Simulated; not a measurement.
in.yaml

```yaml
crystal:
  periodic: [false, false, false]
  atoms:
    - {symbol: C, position_ang: [0.000000, 0.000000, 0.000000]}
    - {symbol: H, position_ang: [1.093152, 0.013897, -0.000233]}
    - {symbol: H, position_ang: [-0.558612, 0.939744, -0.002802]}
    - {symbol: H, position_ang: [-0.534540, -0.953642, 0.003036]}
basis:
  gaussian: {orbitals: STO-3G}
total_charge: 1
magnetization: {spin_polarized: false, initial_magnetization: 2}
correlation: {method: ccsdtqp, electrons: outside_noble_gas}
scf: {lower_state_search: off}
output: {forces: true}
```

```sh
$ dft run in.yaml --threads 1 --pin off --events-out ev --progress --plain --max-ram 2393MiB
```

Q: What does the program do with this input?

A: Refused. The input was made wrong on purpose (a method name that the input doesn't accept), so the run isn't a sound calculation of what was asked.
```
Error: YAML parse error: error: line 12 column 23: unknown variant `ccsdtqp`, expected one of mp2, rpa, ccsd, ccsd_t, bccd, bccd_t, ccsdt, ccsdt_q, ccsdt_q_b, ccsdtq, fci, sc_nevpt2, fic_nevpt4_sd, fic_mrcisd_q, fic_mrcisd_q_relaxed
  --> <input>:12:23
   |
10 | total_charge: 1
11 | magnetization: {spin_polarized: false, initial_magnetization: 2}
12 | correlation: {method: ccsdtqp, electrons: outside_noble_gas}
   |                       ^ unknown variant `ccsdtqp`, expected one of mp2, rpa, ccsd, ccsd_t, bccd, bccd_t, ccsdt, ccsdt_q, ccsdt_q_b, ccsdtq, fci, sc_nevpt2, fic_nevpt4_sd, fic_mrcisd_q, fic_mrcisd_q_relaxed
13 | scf: {lower_state_search: off}
14 | output: {forces: true}
   |
```

Run time: the CCSD(T)/STO-3G run behind this (4 atoms in its input) lasted 0.03 s of wall time on one thread of AMD EPYC 7B13. The host was shared, and the program was a development build.
